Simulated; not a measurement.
`CC(=O)C#N` + `CCO` → `N#CCCO` + `CC=O`  (formal exchange of groups at a C–C bond)

Program: an electronic-structure code. Geometries: PBE0-D4/def2-TZVP. ΔE: electronic, gas phase. CBS: MP2 limit from def2 TZ/QZ plus the TZ coupled-cluster correction, frozen cores. This one scheme is used for every species. Functionals use def2-TZVPP. B3LYP here is the variant with VWN-RPA as its local correlation; programs differ in this. HSE06 is defined as in plane-wave codes. One conformer a species, not always the lowest.

Problem. Is it downhill or uphill in electronic energy at CCSD(T)/CBS, and by how much? (An estimate is asked.)

Solution. The program gave: Downhill: ΔE = -2.6 kcal/mol.

Problem. What do these levels give: BLYP-D4, B97M-V, r2SCANh-D4, r2SCAN0-D4, ωB97M-V, PBE-QIDH, B3LYP, r2SCAN0, HSE06, LC-ωPBE, MP2/def2-QZVPP, MP2/CBS(def2)? (Estimate.)

Solution. The program gave: BLYP-D4 -1.2, B97M-V -1.4, r2SCANh-D4 -2.1, r2SCAN0-D4 -2.8, ωB97M-V -2.9, PBE-QIDH -3.0, B3LYP -2.4, r2SCAN0 -2.8, HSE06 -2.8, LC-ωPBE -3.4, MP2/def2-QZVPP -2.2, MP2/CBS(def2) -2.3 kcal/mol.

Problem. What do rigid-rotor, harmonic-oscillator terms from PBE0-D4/def2-TZVP frequencies (298.15 K, 1 bar) make of the CCSD(T)/CBS value? (An estimate is asked.)

Solution. The program gave: ΔZPE = +0.2 kcal/mol, ΔH = -2.5 kcal/mol, ΔS = -1 J/(mol·K), ΔG = -2.4 kcal/mol.

Largest T1 diagnostic among the species: 0.015.

From PBE to PBE0 (25 % exact exchange), in def2-TZVPP and without D4, ΔE moves by −1.2 kcal/mol. Leaving LDA and LC-ωPBE aside and taking each functional with its dispersion term where it has one, the values, not all of them listed here, spread over 2.4 kcal/mol, from BHLYP-D4 to BLYP-D4. At CCSD(T), def2-SVP lies +1.3 kcal/mol from the extrapolated value and def2-TZVPP +0.3 kcal/mol.

Wall-clock times of runs on species here (7 to 10 atoms): LC-wPBE/def2-TZVPP single point (2 runs), 0.8 to 1.9 s each on 2 to 4 threads; CCSD(T)/def2-SVP single point (4 runs), 0.55 to 3.5 s each on 2 to 4 threads; CCSD(T)/def2-QZVPP single point, 13 s on one NVIDIA H100 GPU, with 2 threads; PBE0-D4/def2-TZVP vibrational analysis (4 runs), 21 to 87 s each on 2 to 4 threads, plus one NVIDIA H100 GPU for one of the runs. They ran on AMD EPYC 7R13 or Arm Neoverse V1 (where recorded). Some hosts and some GPUs were shared, so the times are rough. The program was a development build.
